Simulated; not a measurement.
Species: pyrimidine, C4H4N2, net charge 0, singlet state. 
Structure (B3LYP-D3(BJ)/def2-TZVP minimum search):
```xyz
10

C     -1.3470     0.0701    -0.0364
C     -0.6833    -1.1427     0.0782
N      0.6465    -1.2224     0.1150
C      1.3054    -0.0679     0.0353
N      0.7750     1.1485    -0.0766
C     -0.5560     1.2071    -0.1117
H     -2.4264     0.1262    -0.0656
H     -1.2290    -2.0783     0.1425
H      2.3882    -0.1242     0.0646
H     -0.9974     2.1941    -0.2027
```
Charge 0, spin multiplicity 1.
Unstable Hartree-Fock reference: c1cncnc1.

Wanted: enthalpy of formation at 298 K (from the atomisation energy, B3LYP-D3(BJ)/def2-TZVP harmonic zero-point and thermal terms from the program, and the atoms' enthalpies of formation in the G2/97 table; no spin-orbit terms, and no core term in the frozen-core levels), in kcal/mol. Cores are frozen in the correlated levels unless marked. UHF or UKS for open shells. No spin-orbit coupling. Non-relativistic. The coupled-cluster limit lacks core correlation, which all-electron functionals hold. CBS(X,Y): correlation extrapolated as X^-3; Hartree-Fock from the larger set (for Q and 5 zeta extrapolated as (X+1)exp(-9√X)). [CCSD(T)-MP2]/basis is that difference in the basis named.

```
level                                                     program  enthalpy of formation at 298 K (kcal/mol)
-------------------------------------------------  --------------  -----------------------------------------
HF/6-31G*                                                 unnamed                                      399.6
HF/cc-pVDZ                                                unnamed                                      410.0
PBE-D3(BJ)/def2-TZVPD                             unnamed + dftd3                                      -12.1
r2SCAN/def2-TZVPD                                         unnamed                                       40.6
PBE0-D4/def2-TZVP                                 unnamed + dftd4                                       24.0
PBE0/def2-TZVP                                            unnamed                                       28.6
r2SCANh/def2-TZVPD                                        unnamed                                       51.2
HSE06-D3(BJ)/def2-TZVPD                           unnamed + dftd3                                       23.1
wB97M-V/def2-TZVPD                                        unnamed                                       38.6
MP2/6-31G*                                                unnamed                                      107.9
MP2/aug-cc-pVTZ                                           unnamed                                       40.4
RI-MP2/CBS(cc-pVTZ,cc-pVQZ)                               unnamed                                       13.0
SCS-MP2/aug-cc-pVDZ                                       unnamed                                      114.4
CCSD/aug-cc-pVDZ                                          unnamed                                      158.2
CCSD/cc-pVTZ                                              unnamed                                      109.9
CCSD/CBS(cc-pVQZ,cc-pV5Z)                                 unnamed                                       79.2
CCSD(T)/STO-3G                                            unnamed                                      138.5
CCSD(T)/cc-pVQZ                                           unnamed                                       62.5
RI-MP2/CBS(cc-pVTZ,cc-pVQZ)+[CCSD(T)-MP2]/cc-pVTZ         unnamed                                       48.7
CCSD(T)/CBS(aug-cc-pVTZ,aug-cc-pVQZ)                      unnamed                                       48.9
CCSD(T)/CBS(cc-pVQZ,cc-pV5Z)                              unnamed                                       49.8
```
